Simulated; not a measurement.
## Strength of the C–C bond: C3H4F2 → C2H2F + CH2F

Species: C3H4F2 `C=C(F)CF`, singlet; C2H2F `C=[C]F`, doublet; CH2F `[CH2]F`, doublet. 

Shapes, held fixed at every level: PBE0-D4/def2-TZVP. Flexible molecules stand in one conformer, not always the lowest. Programs: an electronic-structure code. The zero-point and thermal change to 298 K, harmonic and unscaled (PBE0-D4/def2-TZVP), is -19.8 kJ/mol.

```csv
level,kind,ΔH(298 K) (kJ/mol),core time (sum over the molecules)
HF/def2-TZVPP,Hartree–Fock,+310.3,–
PBE-D4/def2-TZVPP,GGA,+420.2,10 s
r2SCAN-D4/def2-TZVPP,meta-GGA,+402.5,20 s
B3LYP-D4/def2-TZVPP,global hybrid,+414.6,15 s
r2SCAN0-D4/def2-TZVPP,global hybrid,+403.7,19 s
wB97M-V/def2-TZVPP,range-separated hybrid,+440.9,39 s
B2PLYP/def2-TZVPP,double hybrid,+420.0,19 s
```

B2PLYP/def2-TZVPP gives ΔH(298 K) = +420.0 kJ/mol; the levels span +310.3 to +440.9. The median of the levels is +414.6. Hartree–Fock misses the correlation of the pair that is broken and comes out low. No measured value is set beside it here. Spin contamination: C2H2F (⟨S²⟩ up to 0.93). Open shells run unrestricted unless RO is named. Core time is wall time times threads, on shared x86 and Arm servers, and rough.

Run times: 24 timed runs behind this (inputs of 4 to 9 atoms) took 0.9 s to 2.6 min of wall time each (median 3 s), on 2 threads (processor not recorded). Of these: PBE-D4/def2-TZVPP single point (3 runs), 0.9 to 2.8 s each; PBE0-D4/def2-TZVP vibrational analysis (3 runs), 8 s to 2.2 min each. Each time covers all that its run computed. The program was a development build.
